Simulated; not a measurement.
Be, charge -1, doublet (a state made from the parent by changing its charge; the spin is typed, not shown lowest) (a gas-phase anion, which may not be bound at this level).

Input for the program:
Input:
```yaml
crystal:
  periodic: [false, false, false]
  atoms:
    - {symbol: Be, position_ang: [0.00000000, 0.00000000, 0.00000000]}
basis:
  gaussian:
    orbitals: 3-21G.json
hamiltonian:
  xc: pbe
total_charge: -1
magnetization: {spin_polarized: true, initial_magnetization: 1}
```
The basis file holds 3-21G in the JSON format of the Basis Set Exchange.

**Question.** What is the computed <S^2> (PBE/3-21G)?

**Answer.** 0.750

**Question.** Estimate the total energy that PBE/3-21G returns for this input.

**Answer.** -14.497612 Ha

A gas-phase anion may not be bound at this level; its values then depend on the basis.
